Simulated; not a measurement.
**CH4NSi−: an energy map over two coordinates**

Aim: map the energy of CH₄NSi, SMILES C[SiH]=[N-], charge −1 over two coordinates, and find its wells, ridges and stiffness.

The runs use an electronic-structure code; RKS B3LYP-D4/def2-TZVPD.

## Step 1: The starting structure

SMILES `C[SiH]=[N-]`, 7 atoms, charge -1, spin multiplicity 1.

Atoms are counted from 1 here; the program's logs count them from 0.

Bond lengths: C1–Si2 1.942 Å, C1–H4 1.114 Å, C1–H5 1.109 Å, C1–H6 1.114 Å, Si2–N3 1.617 Å, Si2–H7 1.559 Å. Angles: Si2–C1–H4 110.8°, Si2–C1–H5 111.0°, Si2–C1–H6 110.8°, H4–C1–H5 108.6°, H4–C1–H6 106.8°, H5–C1–H6 108.8°, C1–Si2–N3 130.9°, C1–Si2–H7 100.0°, N3–Si2–H7 129.1°.

As a file:

```xyz
7

C    -0.65492    0.45465   -0.30600
Si    0.76362   -0.66503    0.40395
N     0.74548   -2.19802    0.91721
H    -0.41995    0.77787   -1.34533
H    -1.62214   -0.08690   -0.31408
H    -0.76843    1.38105    0.30140
H     1.95636    0.33640    0.34284
```

This geometry comes from a loose relaxation at PBE in a small basis, which is not shown.

## Step 2: Relaxing the molecule

Input file input.yaml:

```yaml
crystal:
  periodic: [false, false, false]
  atoms:
    - { symbol: C, position_ang: [-0.654923, 0.454647, -0.305996] }
    - { symbol: Si, position_ang: [0.763615, -0.665033, 0.403947] }
    - { symbol: "N", position_ang: [0.745481, -2.198016, 0.91721] }
    - { symbol: H, position_ang: [-0.419952, 0.777867, -1.345329] }
    - { symbol: H, position_ang: [-1.622144, -0.086899, -0.31408] }
    - { symbol: H, position_ang: [-0.768425, 1.381046, 0.301396] }
    - { symbol: H, position_ang: [1.956358, 0.336398, 0.342842] }
total_charge: -1
basis:
  gaussian: { orbitals: def2-TZVPD }
hamiltonian:
  xc: { name: B3LYP }
  dispersion: d4
output:
  forces: true
relax:
  f_tol: 0.003
  max_steps: 120
```

Run with:

```console
$ dft run input.yaml --threads 1 --pin off --max-ram 2560MiB --backend cpu --events-out ev --progress --plain --runs-dir out
```

Standard output (excerpt; [...] marks lines left out):

```text
Warning: RAYON_NUM_THREADS=1 ignored (pool sized by the plan → 1); use --threads N
[...]
Functional definition: B3LYP
[...]
846 factors; their error is unknown
[...]
mean field -10470.51637094 eV, -384.7843794613 hartree, gradient 3.1e-5 eV, S^2 0.000000; 0 other end points of the search recorded, 0 dependent functions left out
[...]
reference -10470.51663649 eV, -384.7843892201 hartree; 16, 16 occupied and 137, 137 virtual orbitals, 846 factors
relax step   1: F+E_penalty+E_count = -10470.74931097 eV  Δ(F+E_penalty+E_count) = +0.000e0 eV  max|allowed force component| = 1.054e0 eV/Å  Δτ_max = 0.0000 Å  (32 SCF iters, accepted)
[...]
relax step   6: F+E_penalty+E_count = -10470.78721042 eV  Δ(F+E_penalty+E_count) = -2.008e-5 eV  max|allowed force component| = 1.834e-3 eV/Å  Δτ_max = 0.0055 Å  (36 SCF iters, accepted)
[...]
relax step   7: F+E_penalty+E_count = -10470.78721809 eV  Δ(F+E_penalty+E_count) = -7.670e-6 eV  max|allowed force component| = 2.369e-3 eV/Å  Δτ_max = 0.0066 Å  (37 SCF iters, accepted)
846 factors; their error is unknown
[...]
mean field -10470.55223838 eV, -384.7856975654 hartree, gradient 6.9e-6 eV, S^2 0.000000; 1 other end points of the search recorded, 0 dependent functions left out
[...]
reference -10470.55250296 eV, -384.7857072885 hartree; 16, 16 occupied and 137, 137 virtual orbitals, 846 factors
Total energy: -10470.78748266 eV, -384.7943426333 hartree
Atom 0 at    -0.648842     0.453134    -0.303675 Å, force    -0.002369     0.001265    -0.000846 eV/Å
Atom 1 at     0.761093    -0.647506     0.396991 Å, force     0.001479    -0.001028     0.000236 eV/Å
Atom 2 at     0.724776    -2.152048     0.915000 Å, force     0.000010     0.000816    -0.000033 eV/Å
Atom 3 at    -0.417489     0.782995    -1.323893 Å, force     0.000371    -0.000458     0.000739 eV/Å
Atom 4 at    -1.590409    -0.100010    -0.319093 Å, force     0.000227     0.000566    -0.000100 eV/Å
Atom 5 at    -0.780416     1.355632     0.305733 Å, force     0.000391    -0.000987    -0.000100 eV/Å
Atom 6 at     1.951298     0.307813     0.328927 Å, force    -0.000109    -0.000173     0.000104 eV/Å
Dipole moment:    -0.385776     1.124013    -0.479501 e Å
```

Run time: 41 s. Hardware: 1 thread of Arm Neoverse V1, shared host; peak memory 0.26 GiB.

Energy and force along the way:

| step | energy from step 1 (eV) | largest force component (eV/Å) |
| --- | --- | --- |
| 1 | 0.0000 | 1.0537 |
| 2 | -0.0323 | 0.4934 |
| 3 | -0.0378 | 0.0241 |
| 4 | -0.0379 | 0.0055 |
| 5 | -0.0379 | 0.0080 |
| 6 | -0.0379 | 0.0018 |
| 7 | -0.0379 | 0.0024 |

Bonds that changed most:

| bond | before (Å) | after (Å) | change (Å) |
| --- | --- | --- | --- |
| Si2–H7 | 1.559 | 1.528 | -0.031 |
| Si2–N3 | 1.617 | 1.592 | -0.025 |
| C1–Si2 | 1.942 | 1.921 | -0.021 |
| C1–H6 | 1.114 | 1.097 | -0.017 |
| C1–H4 | 1.114 | 1.097 | -0.017 |
| C1–H5 | 1.109 | 1.092 | -0.016 |

## Step 3: Setting up the map

- umbrella angle at Si2 (between each of its bonds and their common axis; 90 is planar): 11 values from 66.0 to 114.0 °
- change of the bonds Si2–C1, Si2–N3, Si2–H7, all alike: 11 values from −0.185 to 0.286 Å

Nothing else is relaxed (all other coordinates rigid). Energies count from the relaxed molecule at the same level. Points are written as (first, second).

Of the runs on the grid, 3 are shown in the steps below; the others differ only in the two coordinates.

## Step 4: Grid point (90.0°, 0.003 Å)

Input file input.yaml:

```yaml
crystal:
  periodic: [false, false, false]
  atoms:
    - { symbol: C, position_ang: [-0.651084, 0.454915, -0.304592] }
    - { symbol: Si, position_ang: [0.761093, -0.647506, 0.396991] }
    - { symbol: "N", position_ang: [0.724675, -2.154833, 0.916123] }
    - { symbol: H, position_ang: [-0.419803, 0.784839, -1.324806] }
    - { symbol: H, position_ang: [-1.592659, -0.098217, -0.319976] }
    - { symbol: H, position_ang: [-0.782602, 1.357375, 0.304884] }
    - { symbol: H, position_ang: [1.953604, 0.309738, 0.328934] }
total_charge: -1
basis:
  gaussian: { orbitals: def2-TZVPD }
hamiltonian:
  xc: { name: B3LYP }
  dispersion: d4
output:
  forces: true
```

Run with:

```console
$ dft run input.yaml --threads 1 --pin off --max-ram 2560MiB --backend cpu --events-out ev --progress --plain --runs-dir out
```

Standard output (excerpt; [...] marks lines left out):

```text
Warning: RAYON_NUM_THREADS=1 ignored (pool sized by the plan → 1); use --threads N
[...]
Functional definition: B3LYP
[...]
846 factors; their error is unknown
[...]
mean field -10470.55214942 eV, -384.7856942960 hartree, gradient 2.8e-5 eV, S^2 0.000000; 0 other end points of the search recorded, 0 dependent functions left out
[...]
reference -10470.55241415 eV, -384.7857040248 hartree; 16, 16 occupied and 137, 137 virtual orbitals, 846 factors
Total energy: -10470.78714156 eV, -384.7943300978 hartree
Atom 0 at    -0.651084     0.454915    -0.304592 Å, force     0.026343    -0.018514     0.012286 eV/Å
Atom 1 at     0.761093    -0.647506     0.396991 Å, force    -0.000006    -0.079541     0.028055 eV/Å
Atom 2 at     0.724675    -2.154833     0.916123 Å, force     0.002609     0.131214    -0.045316 eV/Å
Atom 3 at    -0.419803     0.784839    -1.324806 Å, force     0.001955    -0.002454     0.001759 eV/Å
Atom 4 at    -1.592659    -0.098217    -0.319976 Å, force     0.002097    -0.001035     0.000865 eV/Å
Atom 5 at    -0.782602     1.357375     0.304884 Å, force     0.002048    -0.003034     0.001020 eV/Å
Atom 6 at     1.953604     0.309738     0.328934 Å, force    -0.035046    -0.026636     0.001331 eV/Å
Dipole moment:    -0.386464     1.123393    -0.479463 e Å
```

Wall time 4.8 s (1 thread of Arm Neoverse V1, shared host); peak memory 0.25 GiB.

On the map this point reads 0.03 kJ/mol.

## Step 5: Grid point (70.8°, 0.097 Å)

Input file input.yaml:

```yaml
crystal:
  periodic: [false, false, false]
  atoms:
    - { symbol: C, position_ang: [-0.774816, 0.658863, 0.314977] }
    - { symbol: Si, position_ang: [0.761093, -0.647506, 0.396991] }
    - { symbol: "N", position_ang: [0.609929, -1.975491, 1.429024] }
    - { symbol: H, position_ang: [-0.777542, 1.200231, -0.63901] }
    - { symbol: H, position_ang: [-1.726276, 0.133637, 0.422754] }
    - { symbol: H, position_ang: [-0.694014, 1.408464, 1.111697] }
    - { symbol: H, position_ang: [1.84603, 0.484624, 0.82223] }
total_charge: -1
basis:
  gaussian: { orbitals: def2-TZVPD }
hamiltonian:
  xc: { name: B3LYP }
  dispersion: d4
output:
  forces: true
```

Run with:

```console
$ dft run input.yaml --threads 1 --pin off --max-ram 2560MiB --backend cpu --events-out ev --progress --plain --runs-dir out
```

Standard output (excerpt; [...] marks lines left out):

```text
Warning: RAYON_NUM_THREADS=1 ignored (pool sized by the plan → 1); use --threads N
[...]
Functional definition: B3LYP
[...]
846 factors; their error is unknown
[...]
mean field -10469.80545984 eV, -384.7582539601 hartree, gradient 1.0e-5 eV, S^2 0.000000; 0 other end points of the search recorded, 0 dependent functions left out
[...]
reference -10469.80572530 eV, -384.7582637155 hartree; 16, 16 occupied and 137, 137 virtual orbitals, 846 factors
Total energy: -10470.03933177 eV, -384.7668485951 hartree
Atom 0 at    -0.774816     0.658863     0.314977 Å, force     0.431846    -0.530634    -0.520495 eV/Å
Atom 1 at     0.761093    -0.647506     0.396991 Å, force    -0.608565     0.061344     3.207641 eV/Å
Atom 2 at     0.609929    -1.975491     1.429024 Å, force     0.349368     1.528334    -1.950198 eV/Å
Atom 3 at    -0.777542     1.200231    -0.639010 Å, force    -0.073086     0.029903    -0.017962 eV/Å
Atom 4 at    -1.726276     0.133637     0.422754 Å, force    -0.010716    -0.040978    -0.028972 eV/Å
Atom 5 at    -0.694014     1.408464     1.111697 Å, force     0.185357    -0.206501     0.011359 eV/Å
Atom 6 at     1.846030     0.484624     0.822230 Å, force    -0.274204    -0.841469    -0.701374 eV/Å
Dipole moment:    -0.355743     0.886123    -0.483199 e Å
```

Wall time 5 s (1 thread of Arm Neoverse V1, shared host); peak memory 0.25 GiB.

On the map this point reads 72 kJ/mol.

## Step 6: Point (70.8°, 0.003 Å)

Input file input.yaml:

```yaml
crystal:
  periodic: [false, false, false]
  atoms:
    - { symbol: C, position_ang: [-0.703272, 0.598012, 0.318797] }
    - { symbol: Si, position_ang: [0.761093, -0.647506, 0.396991] }
    - { symbol: "N", position_ang: [0.618343, -1.901567, 1.371575] }
    - { symbol: H, position_ang: [-0.705998, 1.13938, -0.63519] }
    - { symbol: H, position_ang: [-1.654732, 0.072785, 0.426574] }
    - { symbol: H, position_ang: [-0.62247, 1.347613, 1.115517] }
    - { symbol: H, position_ang: [1.783259, 0.419123, 0.797627] }
total_charge: -1
basis:
  gaussian: { orbitals: def2-TZVPD }
hamiltonian:
  xc: { name: B3LYP }
  dispersion: d4
output:
  forces: true
```

Run with:

```console
$ dft run input.yaml --threads 1 --pin off --max-ram 2560MiB --backend cpu --events-out ev --progress --plain --runs-dir out
```

Standard output (excerpt; [...] marks lines left out):

```text
Warning: RAYON_NUM_THREADS=1 ignored (pool sized by the plan → 1); use --threads N
[...]
Functional definition: B3LYP
[...]
846 factors; their error is unknown
[...]
mean field -10469.95340984 eV, -384.7636910224 hartree, gradient 1.8e-5 eV, S^2 0.000000; 0 other end points of the search recorded, 0 dependent functions left out
[...]
reference -10469.95367053 eV, -384.7637006024 hartree; 16, 16 occupied and 137, 137 virtual orbitals, 846 factors
Total energy: -10470.19397636 eV, -384.7725316788 hartree
Atom 0 at    -0.703272     0.598012     0.318797 Å, force    -0.331774     0.024717    -0.737554 eV/Å
Atom 1 at     0.761093    -0.647506     0.396991 Å, force    -0.304774     1.400419     1.446702 eV/Å
Atom 2 at     0.618343    -1.901567     1.371575 Å, force     0.120387    -1.262567    -0.062107 eV/Å
Atom 3 at    -0.705998     1.139380    -0.635190 Å, force    -0.158850     0.132419    -0.034843 eV/Å
Atom 4 at    -1.654732     0.072785     0.426574 Å, force    -0.069686     0.007853    -0.038215 eV/Å
Atom 5 at    -0.622470     1.347613     1.115517 Å, force     0.156476    -0.174633    -0.003167 eV/Å
Atom 6 at     1.783259     0.419123     0.797627 Å, force     0.588222    -0.128208    -0.570816 eV/Å
Dipole moment:    -0.327942     0.906245    -0.502087 e Å
```

Run time: 4.5 s. Hardware: 1 thread of Arm Neoverse V1, shared host; peak memory 0.25 GiB.

That is 57 kJ/mol from the zero.

## Step 7: All points together

121 points were computed. Energies in kJ/mol, from the relaxed molecule at the same level:

```tsv
change of the bonds Si2–C1, Si2–N3, Si2–H7, all alike (Å) ↓, umbrella angle at Si2 (between each of its bonds and their common axis; 90 is planar) (°) →	66.0	70.8	75.6	80.4	85.2	90.0	94.8	99.6	104.4	109.2	114.0
0.286	219	205	195	190	188	187	188	190	195	205	219
0.239	182	164	153	146	142	141	142	146	153	164	182
0.192	149	128	113	104	100	98	100	104	113	128	149
0.144	120	96	79	68	62	60	62	68	79	96	120
0.097	100	72	52	39	32	29	32	39	52	72	100
0.050	90	58	35	20	11	8	11	20	35	58	90
0.003	93	57	31	14	3	0	3	14	31	57	93
−0.044	112	73	43	23	12	8	12	23	43	73	112
−0.091	153	109	76	53	40	36	40	53	76	109	153
−0.138	219	171	134	109	94	90	94	109	134	171	219
−0.185	318	265	225	197	181	175	181	197	225	265	318
```

The largest force on an atom (eV/Å) at each point:

```
change of the bonds Si2–C1, Si2–N3, Si2–H7, all alike (Å) ↓, umbrella angle at Si2 (between each of its bonds and their common axis; 90 is planar) (°) →  66.0  70.8  75.6  80.4  85.2  90.0  94.8  99.6  104.4  109.2  114.0
                                                                                                                                                   0.286   5.0   5.3   5.6   5.9   6.1   6.2   6.1   5.9    5.6    5.3    5.0
                                                                                                                                                   0.239   4.9   4.9   5.3   5.6   5.8   5.9   5.8   5.6    5.3    4.9    4.9
                                                                                                                                                   0.192   4.7   4.4   4.7   5.1   5.3   5.3   5.3   5.1    4.7    4.4    4.7
                                                                                                                                                   0.144   4.3   3.8   4.0   4.3   4.5   4.5   4.5   4.3    4.0    3.8    4.3
                                                                                                                                                   0.097   3.7   3.3   2.9   3.2   3.4   3.5   3.4   3.2    2.9    3.3    3.7
                                                                                                                                                   0.050   3.0   2.6   2.1   1.8   2.0   2.0   2.0   1.8    2.1    2.6    3.0
                                                                                                                                                   0.003   2.4   2.0   1.6   1.1   0.5   0.1   0.5   1.1    1.6    2.0    2.4
                                                                                                                                                  −0.044   4.1   3.5   3.0   2.6   2.4   2.3   2.4   2.6    3.0    3.5    4.1
                                                                                                                                                  −0.091   7.3   6.6   6.1   5.7   5.5   5.4   5.5   5.7    6.1    6.6    7.3
                                                                                                                                                  −0.138  11.2  10.6  10.1   9.7   9.5   9.4   9.5   9.7   10.1   10.6   11.2
                                                                                                                                                  −0.185  16.2  15.6  15.1  14.7  14.4  14.3  14.4  14.7   15.1   15.6   16.2
```

## Step 8: What came out

| quantity | value |
| --- | --- |
| lowest point | (90.0°, 0.003 Å), 0.03 kJ/mol |
| highest computed point | (66.0°, −0.185 Å), 318 kJ/mol above the lowest |
| largest force on an atom (eV/Å) | 0.1 at (90.0°, 0.003 Å) to 16.2 at (66.0°, −0.185 Å); 0.1 at the lowest point |
| time for the whole task | 11 min on 1 thread, shared host |

What this shows: The lowest computed point is at (90.0°, 0.003 Å), 0.03 kJ/mol from the relaxed molecule at the same level. The grid is coarse, so the true minimum lies between grid points and may sit elsewhere than the lowest one. No other kind of well shows on this grid. The highest computed point, (66.0°, −0.185 Å), lies 318 kJ/mol above the lowest. Round the minimum the two coordinates are nearly uncoupled.
